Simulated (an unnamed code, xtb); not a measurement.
Molecule: NH (charge 0, triplet). SMILES: [NH]

Atoms: N1, H2. Bonds: N1-H2.

Optimised bond lengths (Å) and angles (degrees) at several levels: GFN1-xTB with xtb; SVWN5/def2-TZVP with the unnamed code; PBE/def2-TZVP with the unnamed code; B3LYP-D3(BJ)/def2-TZVP with the unnamed code; MP2/def2-TZVP with the unnamed code.

```
coordinate  GFN1-xTB  SVWN5/def2-TZVP  PBE/def2-TZVP  B3LYP-D3(BJ)/def2-TZVP  MP2/def2-TZVP
----------  --------  ---------------  -------------  ----------------------  -------------
N1-H2          1.033              ___          1.052                   1.042          1.034
```

**Question.** Fill in the missing entries.

**Answer.** 
- N1-H2, SVWN5/def2-TZVP: 1.057
